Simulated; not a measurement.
**Ligand exchange: SiH3F + PH3 → SiH3(PH2) + HF**

Species: SiH3F `F[SiH3]`, singlet; PH3 (phosphine) `P`, singlet; SiH3(PH2), singlet; HF (hydrogen fluoride), singlet. The partners trade F for PH2: Si–F and H–PH2 bonds give way to Si–PH2 and H–F.

Shapes, held fixed at every level: PBE0-D4/def2-TZVP. Programs: an electronic-structure code. The zero-point and thermal change to 298 K, harmonic and unscaled (PBE0-D4/def2-TZVP), is +2.5 kJ/mol.

```json
{"level": "B3LYP-D4/def2-TZVPP", "kind": "global hybrid", "ΔH(298 K) (kJ/mol)": "+113.5", "less CCSD(T)/CBS estimate": "+5.1", "core time (sum over the molecules)": "12 s"}
{"level": "wB97M-V/def2-TZVPP", "kind": "range-separated hybrid", "ΔH(298 K) (kJ/mol)": "+114.0", "less CCSD(T)/CBS estimate": "+5.6", "core time (sum over the molecules)": "27 s"}
{"level": "wB97X-V/def2-TZVPP", "kind": "range-separated hybrid", "ΔH(298 K) (kJ/mol)": "+113.1", "less CCSD(T)/CBS estimate": "+4.7", "core time (sum over the molecules)": "22 s"}
{"level": "MP2/def2-TZVPP", "kind": "perturbation theory", "ΔH(298 K) (kJ/mol)": "+111.4", "less CCSD(T)/CBS estimate": "+3.0", "core time (sum over the molecules)": "–"}
{"level": "CCSD(T)/def2-TZVPP", "kind": "coupled cluster or CI", "ΔH(298 K) (kJ/mol)": "+111.1", "less CCSD(T)/CBS estimate": "+2.7", "core time (sum over the molecules)": "32 s"}
{"level": "CCSD/def2-TZVPP", "kind": "coupled cluster or CI", "ΔH(298 K) (kJ/mol)": "+115.5", "less CCSD(T)/CBS estimate": "+7.1", "core time (sum over the molecules)": "–"}
{"level": "CCSD(T)/CBS estimate", "kind": "coupled cluster or CI", "ΔH(298 K) (kJ/mol)": "+108.4", "less CCSD(T)/CBS estimate": "0.0", "core time (sum over the molecules)": "1.9 min"}
```

The highest level, CCSD(T)/CBS estimate, gives ΔH(298 K) = +108.4 kJ/mol; the levels span +108.4 to +115.5. The column of differences is taken from that level and isn't an error. No measured value is set beside it here. The CBS estimate extrapolates MP2 from def2-TZVPP and def2-QZVPP and adds CCSD(T) − MP2 in the triple-zeta set, cores frozen. Core time is wall time times threads, on shared x86 and Arm servers, and rough.

Wall time of the runs with 2 to 7 atoms in the input, where recorded: B3LYP-D4/def2-TZVPP single point (4 runs), 0.25 to 4.2 s each; CCSD(T)/def2-TZVPP single point (4 runs), 0.25 to 14 s each; wB97X-V/def2-TZVPP single point (4 runs), 0.4 to 6.5 s each; wB97M-V/def2-TZVPP single point (4 runs), 0.55 to 7.5 s each; PBE0-D4/def2-TZVP vibrational analysis (4 runs), 1.2 to 87 s each. They ran on 2 threads (processor not recorded). Launch command of the longest: `dft run in.yaml --threads 2 --pin off --events-out ev --progress --plain --max-ram 32768MiB --backend cpu`. Each time covers all that its run computed. The program was a development build.
